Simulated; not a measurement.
Steps of a relaxation of `NC1=NC1F` with RKS PBE0-D4/def2-TZVP.

```sh
$ dft run in.yaml --threads 2 --pin off --events-out ev --progress --plain --max-ram 4352MiB
```

```yaml
crystal:
  periodic: [false, false, false]
  atoms:
    - {symbol: N, position_ang: [-0.080455, 1.409640, -0.358507]}
    - {symbol: C, position_ang: [0.095637, 0.200825, 0.190142]}
    - {symbol: N, position_ang: [0.705275, -0.388673, 1.168736]}
    - {symbol: C, position_ang: [-0.095957, -1.216346, 0.246477]}
    - {symbol: F, position_ang: [0.578936, -2.037547, -0.634196]}
    - {symbol: H, position_ang: [-0.579327, 1.506661, -1.240152]}
    - {symbol: H, position_ang: [0.478242, 2.200344, -0.030678]}
    - {symbol: H, position_ang: [-1.010151, -1.732004, 0.602379]}
basis:
  gaussian: {orbitals: def2-TZVP}
hamiltonian: {xc: pbe0, dispersion: d4}
relax: {f_tol: 0.005, max_steps: 150}
```

Positions (Å) and forces (eV/Å) along the path, 7 of 7 steps:

```xyz
8
step=1 energy=-7812.7812 eV
N    -0.080    1.410   -0.359    0.077    0.025   -0.105
C     0.096    0.201    0.190    0.513   -0.539    0.662
N     0.705   -0.389    1.169   -0.838    0.256   -1.262
C    -0.096   -1.216    0.246   -0.157    0.320    0.291
F     0.579   -2.038   -0.634   -0.177    0.306    0.274
H    -0.579    1.507   -1.240    0.341   -0.105    0.584
H     0.478    2.200   -0.031   -0.363   -0.567   -0.206
H    -1.010   -1.732    0.602    0.605    0.303   -0.238
8
step=2 energy=-7812.8257 eV
N    -0.083    1.400   -0.354   -0.002    0.028   -0.056
C     0.094    0.200    0.192    0.220   -0.266    0.281
N     0.698   -0.383    1.159   -0.322    0.029   -0.476
C    -0.100   -1.206    0.246   -0.017    0.194    0.129
F     0.574   -2.019   -0.634   -0.049    0.110    0.094
H    -0.569    1.491   -1.230    0.080   -0.034    0.139
H     0.475    2.179   -0.034   -0.087   -0.141   -0.043
H    -0.998   -1.719    0.599    0.176    0.080   -0.068
8
step=3 energy=-7812.8309 eV
N    -0.083    1.396   -0.352   -0.021   -0.001   -0.012
C     0.095    0.198    0.194    0.024    0.040   -0.007
N     0.694   -0.384    1.154   -0.002   -0.050   -0.001
C    -0.102   -1.201    0.246   -0.003    0.034    0.034
F     0.572   -2.009   -0.634    0.012   -0.004   -0.011
H    -0.566    1.484   -1.226   -0.004   -0.009   -0.008
H     0.474    2.172   -0.034    0.007    0.006    0.006
H    -0.992   -1.714    0.598   -0.013   -0.016    0.000
8
step=4 energy=-7812.8310 eV
N    -0.085    1.397   -0.351   -0.012    0.004   -0.014
C     0.096    0.199    0.194   -0.009   -0.005    0.005
N     0.694   -0.385    1.154    0.015   -0.039    0.003
C    -0.102   -1.200    0.246   -0.001    0.045    0.025
F     0.572   -2.008   -0.634    0.013   -0.007   -0.009
H    -0.564    1.482   -1.227   -0.001   -0.003   -0.009
H     0.473    2.171   -0.035    0.007    0.019    0.002
H    -0.992   -1.713    0.598   -0.012   -0.013   -0.002
8
step=5 energy=-7812.8311 eV
N    -0.087    1.397   -0.350    0.004   -0.005    0.005
C     0.097    0.199    0.195   -0.003    0.003    0.008
N     0.696   -0.387    1.154    0.001   -0.004   -0.003
C    -0.102   -1.199    0.246   -0.006    0.013    0.011
F     0.571   -2.007   -0.635    0.005   -0.007   -0.010
H    -0.562    1.479   -1.228    0.000   -0.001   -0.004
H     0.473    2.172   -0.035   -0.001    0.006   -0.005
H    -0.993   -1.713    0.598   -0.001   -0.005   -0.002
8
step=6 energy=-7812.8311 eV rejected
N    -0.085    1.397   -0.349   -0.018    0.017   -0.022
C     0.096    0.200    0.197    0.014   -0.014   -0.001
N     0.696   -0.388    1.155    0.009    0.001    0.014
C    -0.102   -1.199    0.246   -0.018   -0.001    0.007
F     0.570   -2.005   -0.637    0.004    0.003   -0.004
H    -0.562    1.477   -1.228    0.001    0.000    0.006
H     0.472    2.175   -0.037    0.006   -0.005    0.005
H    -0.993   -1.714    0.598    0.001    0.000   -0.005
8
step=7 energy=-7812.8311 eV
N    -0.087    1.397   -0.349    0.000   -0.002    0.001
C     0.097    0.200    0.196   -0.001    0.001    0.001
N     0.696   -0.387    1.155    0.001   -0.001    0.002
C    -0.102   -1.199    0.247   -0.003    0.004    0.000
F     0.571   -2.006   -0.636    0.001    0.000   -0.002
H    -0.562    1.478   -1.228    0.001   -0.002    0.000
H     0.473    2.173   -0.037    0.000    0.001   -0.002
H    -0.993   -1.713    0.597    0.001   -0.001    0.000
```

Run time 26 s (2 threads of an Arm Neoverse V1 on a shared host); peak host memory 0.34 GiB.
